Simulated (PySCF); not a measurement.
**Structure and norm of the vector part βᵢ = ⅓ Σⱼ (βᵢⱼⱼ + βⱼᵢⱼ + βⱼⱼᵢ) of the static first hyperpolarisability**

Method: quadratic response CAM-B3LYP/def2-TZVPD first hyperpolarisability, Taylor convention, gas phase (PySCF 2.14.0). Geometry: PBE0-D3(BJ)/def2-TZVP.

Each molecule in one low-energy conformer.

**Question.** How does the norm of the vector part βᵢ = ⅓ Σⱼ (βᵢⱼⱼ + βⱼᵢⱼ + βⱼⱼᵢ) of the static first hyperpolarisability change along this series?
- CC(C)N (H on N replaced by iPr)
- NC1CC1 (H on N replaced by cPr)
- NCC(F)(F)F (H on N replaced by CH2CF3)
- C=CCN (H on N replaced by allyl)

**Answer.** 
| molecule | static β vector norm (au) | static β HRS (au) | S1 (eV) |
| --- | --- | --- | --- |
| CC(C)N | 43 | 25 | 6.01 |
| NC1CC1 | 68 | 27 | 5.92 |
| NCC(F)(F)F | 77 | 29 | 6.34 |
| C=CCN | 36 | 17 | 6.01 |

The norm of the vector part βᵢ = ⅓ Σⱼ (βᵢⱼⱼ + βⱼᵢⱼ + βⱼⱼᵢ) of the static first hyperpolarisability is lowest for C=CCN and highest for NCC(F)(F)F.

Cost: 4 timed runs behind this (inputs of 10 to 13 atoms) took 20 to 49 s of wall time each, on one thread of Arm Neoverse V1. The hosts were shared, so the times are rough.
